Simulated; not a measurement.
## The standard entropy of C3H3NO (isoxazole) from a frequency calculation

A singlet with charge 0, relaxed at PBE/def2-SVP:

```xyz
8

C    -0.4515    0.3281    0.5594
C     0.9392    0.0046    0.5716
N     1.3387   -0.5400   -0.5656
O     0.2034   -0.5893   -1.3669
C    -0.8451   -0.0749   -0.6929
H    -1.0570    0.7837    1.3488
H     1.6728    0.1500    1.3761
H    -1.8005   -0.0622   -1.2307
```

Harmonic wavenumbers in cm⁻¹: 598, 639, 753, 832, 871, 875, 894, 901, 1009, 1097, 1117, 1203, 1362, 1440, 1557, 3175, 3197, 3221.

Masses in u: C 12.011, N 14.007, O 15.999, H 1.008. Take T = 298.15 K, p = 1 bar, R = 8.3145 J/(mol K), kT/hc = 207.22 cm⁻¹, rigid rotor and harmonic oscillator.

Q: Work out S° at 298 K.

A: 
1. Translation (Sackur–Tetrode): S = R[3/2 ln M + 5/2 ln T − 1.1517] with M = 69.063 gives 161.7 J/(mol K).
2. Rotation: principal moments 52.163, 53.097, 105.260 u Å² give A, B, C = 0.3232, 0.3175, 0.1602 cm⁻¹; the symmetry number is σ = 1; q = (√π/σ)√((kT/hc)³/ABC) = 41237; S = R(ln q + 3/2) = 100.8.
3. Vibration: with u = ν̃/207.22, each mode gives R[u/(eᵘ − 1) − ln(1 − e⁻ᵘ)]; the sum is 9.0, most from 598 cm⁻¹ (1.9), 639 cm⁻¹ (1.6), 753 cm⁻¹ (1.0).
4. Spin: R ln 1 = 0.0.
5. Sum: 161.7 + 100.8 + 9.0 + 0.0 = 271.5 J/(mol K).

No measured value is set beside it here.

The run behind this (8 atoms in its input) needed 54 s on one thread of Intel Xeon Platinum 8559C (Emerald Rapids). The command was `dft run job.yaml --threads 1 --pin off --max-ram 3480MiB --events-out events.jsonl --progress --plain --runs-dir runs`. The host was shared with other jobs. The program was a development build.
